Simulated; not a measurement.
The lattice constants in a series of structures.

Cell A: C (Pm-3n), 46 atoms in the cell; this is a structure built by hand that this text hasn't matched to a measured one, k-point mesh 5×5×5 on the run's own vectors.
```
CELL_PARAMETERS angstrom
      6.69746     0.00000     0.00000
      0.00000     6.69746     0.00000
      0.00000     0.00000     6.69746
ATOMIC_POSITIONS crystal
  C  0.25000 0.00000 0.50000
  C  0.75000 0.00000 0.50000
  C  0.50000 0.25000 0.00000
  C  0.50000 0.75000 0.00000
  C  0.00000 0.50000 0.25000
  C  0.00000 0.50000 0.75000
  C  0.18449 0.18449 0.18449
  C  0.81551 0.81551 0.18449
  C  0.81551 0.18449 0.81551
  C  0.18449 0.81551 0.81551
  C  0.68449 0.68449 0.31551
  C  0.31551 0.31551 0.31551
  C  0.68449 0.31551 0.68449
  C  0.31551 0.68449 0.68449
  C  0.81551 0.81551 0.81551
  C  0.18449 0.18449 0.81551
  C  0.18449 0.81551 0.18449
  C  0.81551 0.18449 0.18449
  C  0.31551 0.31551 0.68449
  C  0.68449 0.68449 0.68449
  C  0.31551 0.68449 0.31551
  C  0.68449 0.31551 0.31551
  C  0.00000 0.30557 0.11876
  C  0.00000 0.69443 0.11876
  C  0.00000 0.30557 0.88124
  C  0.00000 0.69443 0.88124
  C  0.11876 0.00000 0.30557
  C  0.11876 0.00000 0.69443
  C  0.88124 0.00000 0.30557
  C  0.88124 0.00000 0.69443
  C  0.30557 0.11876 0.00000
  C  0.69443 0.11876 0.00000
  C  0.30557 0.88124 0.00000
  C  0.69443 0.88124 0.00000
  C  0.80557 0.50000 0.38124
  C  0.19443 0.50000 0.38124
  C  0.80557 0.50000 0.61876
  C  0.19443 0.50000 0.61876
  C  0.50000 0.61876 0.19443
  C  0.50000 0.61876 0.80557
  C  0.50000 0.38124 0.19443
  C  0.50000 0.38124 0.80557
  C  0.61876 0.80557 0.50000
  C  0.61876 0.19443 0.50000
  C  0.38124 0.80557 0.50000
  C  0.38124 0.19443 0.50000
```

Cell B: Li4C23 (Pm-3n), 54 atoms in the cell; this is a structure built by hand that this text hasn't matched to a measured one, k-point mesh 5×5×5 on the run's own vectors.
```xyz
54
Lattice="6.8296 0.0000 0.0000 0.0000 6.8296 0.0000 0.0000 0.0000 6.8296" Properties=species:S:1:pos:R:3 pbc="T T T"
C      1.7074     0.0000     3.4148
C      5.1222     0.0000     3.4148
C      3.4148     1.7074     0.0000
C      3.4148     5.1222     0.0000
C      0.0000     3.4148     1.7074
C      0.0000     3.4148     5.1222
C      1.2670     1.2670     1.2670
C      5.5627     5.5627     1.2670
C      5.5627     1.2670     5.5627
C      1.2670     5.5627     5.5627
C      4.6818     4.6818     2.1479
C      2.1479     2.1479     2.1479
C      4.6818     2.1479     4.6818
C      2.1479     4.6818     4.6818
C      5.5627     5.5627     5.5627
C      1.2670     1.2670     5.5627
C      1.2670     5.5627     1.2670
C      5.5627     1.2670     1.2670
C      2.1479     2.1479     4.6818
C      4.6818     4.6818     4.6818
C      2.1479     4.6818     2.1479
C      4.6818     2.1479     2.1479
C      0.0000     2.0805     0.8271
C      0.0000     4.7491     0.8271
C      0.0000     2.0805     6.0025
C      0.0000     4.7491     6.0025
C      0.8271     0.0000     2.0805
C      0.8271     0.0000     4.7491
C      6.0025     0.0000     2.0805
C      6.0025     0.0000     4.7491
C      2.0805     0.8271     0.0000
C      4.7491     0.8271     0.0000
C      2.0805     6.0025     0.0000
C      4.7491     6.0025     0.0000
C      5.4953     3.4148     2.5877
C      1.3343     3.4148     2.5877
C      5.4953     3.4148     4.2419
C      1.3343     3.4148     4.2419
C      3.4148     4.2419     1.3343
C      3.4148     4.2419     5.4953
C      3.4148     2.5877     1.3343
C      3.4148     2.5877     5.4953
C      4.2419     5.4953     3.4148
C      4.2419     1.3343     3.4148
C      2.5877     5.4953     3.4148
C      2.5877     1.3343     3.4148
Li     0.0000     0.0000     0.0000
Li     3.4148     3.4148     3.4148
Li     1.7074     3.4148     0.0000
Li     5.1222     3.4148     0.0000
Li     0.0000     1.7074     3.4148
Li     0.0000     5.1222     3.4148
Li     3.4148     0.0000     1.7074
Li     3.4148     0.0000     5.1222
```

Computed with an electronic-structure code (plane waves, PAW), the program's default PAW set. Each column's cells are at rest at that level. No structure search was made; lower ones may exist. Larger cells are relaxed from a start prepared with the learned potential CHGNet, on a coarser mesh till forces fall under 0.03 eV/Å, which some starts already meet. The meshes named are those of the closing points. Distinct lengths of the conventional cell; for sheets those of the run's cell.

Values (Å):

```csv
system,PBE,r2SCAN (own geometry)
A,6.697,6.677
B,6.830,6.811
```

With PBE the first length of B exceeds that of A by 0.133 Å. With r2SCAN (own geometry) the first length of B exceeds that of A by 0.134 Å.

The program is a quantum-chemistry and plane-wave code.
